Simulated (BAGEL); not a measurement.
# HF/STO-3G (density fitting with cc-pvqz-jkfit) run of CH8Si2 (SMILES [SiH3]C[SiH3])

What is the energy change on altering one bond length of CH8Si2 at HF/STO-3G (density fitting with cc-pvqz-jkfit)? 

The calculation is run with BAGEL 1.2.2.

1 further run of the same task is left out (set aside as unsound or not needed).

## (1) The molecule

CH8Si2: 11 atoms, total charge 0, spin state singlet. As SMILES, `[SiH3]C[SiH3]`. The shape is that of a PBE0-D4/def2-TZVP optimisation.

Bond lengths: Si1–C2 1.872 Å, C2–Si3 1.872 Å, Si1–H4 1.488 Å, Si1–H5 1.487 Å, Si1–H6 1.487 Å, C2–H7 1.095 Å, C2–H8 1.095 Å, Si3–H9 1.487 Å, Si3–H10 1.487 Å, Si3–H11 1.488 Å. Some angles: Si1–C2–Si3 114.4°, Si1–C2–H7 108.8°, Si1–C2–H8 108.8°, Si3–C2–H7 108.8°, Si3–C2–H8 108.8°, C2–Si1–H4 111.1°, C2–Si1–H5 110.2°, C2–Si1–H6 110.2°, C2–Si3–H9 110.2°, C2–Si3–H10 110.2°.

## (2) The energy at HF/STO-3G (density fitting with cc-pvqz-jkfit)

File calc.json:

```json
{ "bagel" : [

{
  "title" : "molecule",
  "basis" : "sto-3g",
  "df_basis" : "cc-pvqz-jkfit",
  "angstrom" : true,
  "geometry" : [
    { "atom" : "Si", "xyz" : [      -1.158980,       1.034720,      -0.344660 ] },
    { "atom" : "C", "xyz" : [      -0.286340,      -0.621440,      -0.365590 ] },
    { "atom" : "Si", "xyz" : [       1.335180,      -0.652340,       0.569590 ] },
    { "atom" : "H", "xyz" : [      -2.435800,       0.976800,      -1.106490 ] },
    { "atom" : "H", "xyz" : [      -0.293510,       2.078920,      -0.955560 ] },
    { "atom" : "H", "xyz" : [      -1.463790,       1.436810,       1.054620 ] },
    { "atom" : "H", "xyz" : [      -0.954100,      -1.377620,       0.060730 ] },
    { "atom" : "H", "xyz" : [      -0.099440,      -0.908830,      -1.405770 ] },
    { "atom" : "H", "xyz" : [       1.110650,      -0.304370,       1.998260 ] },
    { "atom" : "H", "xyz" : [       2.282060,       0.336720,      -0.011600 ] },
    { "atom" : "H", "xyz" : [       1.964060,      -1.999380,       0.506460 ] }
  ]
},

{ "title" : "hf" },

{ "title" : "print", "file" : "orbitals.molden", "orbitals" : true }

]}
```

Launch:

```bash
$ BAGEL_NUM_THREADS=1 BAGEL calc.json > calc.out
```

Output:

```text
* using 1 threads per process

  ===============================================================
  ===============================================================

  *** Geometry ***

  { "atom" : "Si", "xyz" : [     -2.190155,      1.955337,     -0.651313 ] },
  { "atom" : "C", "xyz" : [     -0.541104,     -1.174351,     -0.690865 ] },
  { "atom" : "Si", "xyz" : [      2.523125,     -1.232744,      1.076369 ] },
  { "atom" : "H", "xyz" : [     -4.602995,      1.845884,     -2.090963 ] },
  { "atom" : "H", "xyz" : [     -0.554654,      3.928589,     -1.805747 ] },
  { "atom" : "H", "xyz" : [     -2.766162,      2.715177,      1.992943 ] },
  { "atom" : "H", "xyz" : [     -1.802988,     -2.603325,      0.114763 ] },
  { "atom" : "H", "xyz" : [     -0.187914,     -1.717440,     -2.656520 ] },
  { "atom" : "H", "xyz" : [      2.098824,     -0.575176,      3.776164 ] },
  { "atom" : "H", "xyz" : [      4.312468,      0.636309,     -0.021921 ] },
  { "atom" : "H", "xyz" : [      3.711535,     -3.778281,      0.957071 ] },

  Number of auxiliary basis functions:      810

  Since a DF basis is specified, we compute 2- and 3-index integrals:
    o Being stored without compression. Storage requirement is 0.006 GB

  Number of basis functions:       31
  Number of electrons      :       42

    * METHOD: MOLECULE                             0.80

  *** RHF ***

  === Nuclear Repulsion ===
   151.5299506615

      * DIIS with orbital gradients will be used.

  === RHF iteration (sto-3g) ===
      0       -613.26093239          0.00622468           0.04
      1       -613.28041181          0.00137887           0.04
      2       -613.28138899          0.00022058           0.04
      3       -613.28141422          0.00002604           0.04
      4       -613.28141446          0.00000659           0.04
      5       -613.28141448          0.00000099           0.05
      6       -613.28141448          0.00000018           0.05
      7       -613.28141448          0.00000002           0.06
      8       -613.28141448          0.00000000           0.05
    * SCF iteration converged.

    * Permanent dipole moment:
           (    0.049499,     0.107470,     0.063230) a.u.

    * METHOD: HF                                   0.52

    * METHOD: PRINT                                0.00

  ===============================================================
```

Wall time 3.6 s (1 thread of Intel Xeon 6975P-C (Granite Rapids), shared host); peak memory 0.08 GiB.

## (3) The distorted shape at the same level

File input.json:

```json
{ "bagel": [

{
  "title": "molecule",
  "basis": "sto-3g",
  "df_basis": "cc-pvqz-jkfit",
  "angstrom": "true",
  "geometry": [
    { "atom": "Si", "xyz": [   -0.793215,    0.552222,   -2.023762 ] },
    { "atom": "C", "xyz": [    0.079425,   -1.103938,   -2.044692 ] },
    { "atom": "Si", "xyz": [    1.700945,   -1.134838,   -1.109512 ] },
    { "atom": "H", "xyz": [   -2.070035,    0.494302,   -2.785592 ] },
    { "atom": "H", "xyz": [    0.072255,    1.596422,   -2.634662 ] },
    { "atom": "H", "xyz": [   -1.463790,    1.436810,    1.054620 ] },
    { "atom": "H", "xyz": [   -0.588335,   -1.860118,   -1.618372 ] },
    { "atom": "H", "xyz": [    0.266325,   -1.391328,   -3.084872 ] },
    { "atom": "H", "xyz": [    1.476415,   -0.786868,    0.319158 ] },
    { "atom": "H", "xyz": [    2.647825,   -0.145778,   -1.690702 ] },
    { "atom": "H", "xyz": [    2.329825,   -2.481878,   -1.172642 ] }
  ]
},
{ "title": "hf" },
{ "title": "print", "file": "orbitals.molden", "orbitals": "true" }

]}
```

Launch:

```bash
$ BAGEL_NUM_THREADS=1 BAGEL input.json > input.out
```

Output:

```text
* using 1 threads per process

  ===============================================================
  ===============================================================

  *** Geometry ***

  { "atom" : "Si", "xyz" : [     -1.498959,      1.043548,     -3.824356 ] },
  { "atom" : "C", "xyz" : [      0.150091,     -2.086140,     -3.863908 ] },
  { "atom" : "Si", "xyz" : [      3.214320,     -2.144533,     -2.096674 ] },
  { "atom" : "H", "xyz" : [     -3.911799,      0.934095,     -5.264006 ] },
  { "atom" : "H", "xyz" : [      0.136542,      3.016800,     -4.978790 ] },
  { "atom" : "H", "xyz" : [     -2.766162,      2.715177,      1.992943 ] },
  { "atom" : "H", "xyz" : [     -1.111792,     -3.515114,     -3.058280 ] },
  { "atom" : "H", "xyz" : [      0.503281,     -2.629229,     -5.829563 ] },
  { "atom" : "H", "xyz" : [      2.790020,     -1.486965,      0.603121 ] },
  { "atom" : "H", "xyz" : [      5.003664,     -0.275480,     -3.194964 ] },
  { "atom" : "H", "xyz" : [      4.402731,     -4.690070,     -2.215972 ] },

  Number of auxiliary basis functions:      810

  Since a DF basis is specified, we compute 2- and 3-index integrals:
    o Being stored without compression. Storage requirement is 0.006 GB

  Number of basis functions:       31
  Number of electrons      :       42

    * METHOD: MOLECULE                             0.82

  *** RHF ***

  === Nuclear Repulsion ===
   147.5669417800

      * DIIS with orbital gradients will be used.

  === RHF iteration (sto-3g) ===
      0       -612.76571831          0.01115445           0.05
      1       -612.64906343          0.01697851           0.05
      2       -612.94234260          0.00149914           0.05
      3       -612.94338667          0.00041514           0.05
      4       -612.94344094          0.00025325           0.05
      5       -612.94346167          0.00014781           0.05
      6       -612.94347111          0.00005220           0.05
      7       -612.94347247          0.00000235           0.05
      8       -612.94347247          0.00000048           0.05
      9       -612.94347247          0.00000007           0.05
     10       -612.94347247          0.00000001           0.05
     11       -612.94347247          0.00000000           0.05
    * SCF iteration converged.

    * Permanent dipole moment:
           (   -0.184941,     0.401463,     0.872796) a.u.

    * METHOD: HF                                   0.74

    * METHOD: PRINT                                0.00

  ===============================================================
```

Wall time 3.9 s (1 thread of Intel Xeon 6975P-C (Granite Rapids), shared host); peak memory 0.08 GiB.

## (4) Outcome

At HF/STO-3G (density fitting with cc-pvqz-jkfit):

| quantity | value |
| --- | --- |
| first shape: total energy | -613.28141 Eh |
| first shape: dipole moment | 0.34 D |
| first shape: HOMO energy | -9.71 eV |
| first shape: LUMO energy | 12.98 eV |
| first shape: HOMO–LUMO gap | 22.69 eV |
| distorted shape: total energy | -612.94347 Eh |
| distorted shape: dipole moment | 2.49 D |
| distorted shape: HOMO energy | -3.83 eV |
| distorted shape: LUMO energy | 2.48 eV |
| distorted shape: HOMO–LUMO gap | 6.32 eV |
| energy change with the Si1–H6 bond stretched from 1.487 to 3.272 Å | 9.196 eV |

One bond (distorted shape) is far stretched, which a spin-restricted single reference describes badly; a broken-symmetry solution may lie lower. With the Si1–H6 bond stretched from 1.487 to 3.272 Å the energy rises by 9.20 eV (212 kcal/mol). The first shape isn't relaxed at this level, so the change isn't measured from a minimum. A restricted reference can't describe the breaking bond well at this length. The minimal basis adds a large error of its own.
